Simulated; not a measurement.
Job for the program: R-BLYP/def2-TZVPPD on SiH4 (SMILES [SiH4]). Files ending in .json are basis or fitting sets from the Basis Set Exchange.

Input:
```yaml
crystal:
  periodic: [false, false, false]
  atoms:
    - {symbol: Si, position_ang: [0.01950244, 0.15673216, 3.41009185]}
    - {symbol: H, position_ang: [0.83539868, 1.26625768, 2.87322551]}
    - {symbol: H, position_ang: [-1.36150382, 0.24779467, 2.88510926]}
    - {symbol: H, position_ang: [-0.01570407, 0.23435053, 4.88886131]}
    - {symbol: H, position_ang: [0.60912343, -1.14017927, 3.00673660]}
basis:
  gaussian:
    orbitals: def2-TZVPPD.json
hamiltonian:
  xc: {name: BLYP}
scf: {lower_state_search: off}
```

The log:

```
Functional definition: BLYP
[...]
these checks for a lower state are left out or cut short: stability, starts, cluster_reference, orbital_swaps, neighbouring_geometries, increment
integrals: 0.02 GiB planned
541 factors; their error is unknown
mean field: 0.26 GiB planned
mean field evaluation 1: about -7941.3141 eV, gradient 1.6e1 eV
mean field evaluation 2: about -7942.0181 eV, gradient 9.2e0 eV
mean field evaluation 4: about -7942.3396 eV, gradient 1.4e-1 eV
mean field evaluation 8: about -7942.3253 eV, gradient 2.8e-1 eV
mean field -7942.32535345 eV, -291.8750732377 hartree, gradient 4.6e-6 eV, S^2 0.000000; 0 other end points of the search recorded, 0 dependent functions left out
reference -7942.32563771 eV, -291.8750836843 hartree; 9, 9 occupied and 107, 107 virtual orbitals, 541 factors
Total energy: -7942.32563771 eV, -291.8750836843 hartree
Checks for a lower state left out: stability, starts, cluster_reference, orbital_swaps, neighbouring_geometries, increment
```

Self-consistency was reached.

Cost: around 0.4 core-seconds (rough).
